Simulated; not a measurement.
C3H8FN, SMILES `CN(C)CF`, relaxed with RKS PBE-D4/def2-SVP from a rough embedded geometry. The force threshold is 0.03 eV/Å; the program also tests the step.

Total charge 0; spin multiplicity 1.

Start:

```xyz
13

C     0.083   -0.166   -1.325
N     0.536   -0.121    0.013
C    -0.181   -1.117    0.759
C     0.296    1.231    0.654
F    -0.975    1.529    0.562
H     0.660    0.614   -1.973
H     0.274   -1.106   -1.811
H    -0.988    0.117   -1.461
H     0.091   -1.136    1.811
H    -0.041   -2.132    0.378
H    -1.300   -0.954    0.761
H     0.636    1.247    1.643
H     0.909    1.994   -0.008
```

```json
{"step": "1", "energy (eV)": "-7433.1312", "largest force (eV/Å)": "5.791", "largest move (Å)": "0.000"}
{"step": "2", "energy (eV)": "-7433.6362", "largest force (eV/Å)": "2.400", "largest move (Å)": "0.113"}
{"step": "3", "energy (eV)": "-7433.7235", "largest force (eV/Å)": "0.595", "largest move (Å)": "0.169"}
{"step": "4", "energy (eV)": "-7433.7950", "largest force (eV/Å)": "0.181", "largest move (Å)": "0.134"}
{"step": "5", "energy (eV)": "-7433.7989", "largest force (eV/Å)": "0.104", "largest move (Å)": "0.054"}
{"step": "6", "energy (eV)": "-7433.7994", "largest force (eV/Å)": "0.027", "largest move (Å)": "0.006"}
```

End:

```xyz
13

C     0.069   -0.128   -1.400
N     0.377   -0.071    0.021
C    -0.243   -1.135    0.796
C     0.329    1.210    0.602
F    -0.976    1.766    0.672
H     0.635    0.660   -1.936
H     0.374   -1.111   -1.815
H    -1.016    0.018   -1.624
H     0.098   -1.076    1.849
H     0.062   -2.124    0.394
H    -1.360   -1.092    0.794
H     0.709    1.164    1.646
H     0.941    1.919    0.001
```

Run time 7 s (4 threads of an Arm Neoverse V2 on a shared host); peak host memory 0.15 GiB.
